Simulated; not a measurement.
# H5OPSi: the cost of one run

All numbers are computed with an electronic-structure code, driven from Python. The levels of theory stand in the script.

## (1) The system

Bond lengths: Si1–O2 1.596 Å, O2–P3 1.610 Å, Si1–H4 1.440 Å, Si1–H5 1.526 Å, Si1–H6 1.524 Å, P3–H7 1.475 Å, P3–H8 1.388 Å. Angles: Si1–O2–P3 111.3°, O2–Si1–H4 112.1°, O2–Si1–H5 110.8°, O2–Si1–H6 113.2°, H4–Si1–H5 105.3°, H4–Si1–H6 110.0°, H5–Si1–H6 105.0°, O2–P3–H7 97.2°, O2–P3–H8 98.8°, H7–P3–H8 92.5°.

h5opsi.xyz, read by the script:

```xyz
8

Si   -0.61260    0.82720   -0.45280
O     0.79840    0.16800   -0.10190
P     0.64250   -0.99230    1.00300
H    -1.53500   -0.13040   -1.00490
H    -0.45620    1.90030   -1.52630
H    -1.25160    1.54440    0.73070
H     2.07710   -1.30640    1.14450
H     0.42960   -2.06800    0.15180
```

## (2) The script

h5opsi.py

```python
"""H5OPSi at several levels of theory."""

import dft as az

h5opsi = az.Crystal.molecule_from_extxyz("h5opsi.xyz")

setup = h5opsi.calculation().basis(gaussian="def2-SVP")

methods = ["mp2", "ccsd", "ccsd_t"]
reports = [setup.correlation(m).run().report for m in methods]
print(f"Hartree-Fock reference {reports[0]['reference_energy_ev'] / 27.211386246:.6f} Ha")
best = reports[-1]["free_energy_ev"] - reports[-1]["reference_energy_ev"]
for method, each in zip(methods, reports):
    gained = each["free_energy_ev"] - each["reference_energy_ev"]
    print(f"{method:8s} total {each['free_energy_ev'] / 27.211386246:.6f} Ha  correlation {gained:9.4f} eV  ({100 * gained / best:.1f} % of the last)")
```

## (3) Launch

The run is started by

```console
$ python h5opsi.py
```

What time and memory should one allow on 1 thread of Arm Neoverse V2, shared host?

About 4.4 s, with a peak of 0.24 GiB.
